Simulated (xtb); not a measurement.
xtb input:

```bash
xtb mol.xyz --gfn 1 --sp --chrg 0 --uhf 0
```
mol.xyz:
```
3

O      0.02204159     1.10436371    -0.00118827
H     -0.92327012     1.31460394     0.01604549
Cl     0.04393750    -0.59703021    -0.00038467
```

Question: What final total energy does it print?

Answer: -9.42105 Eh (GFN1-xTB).
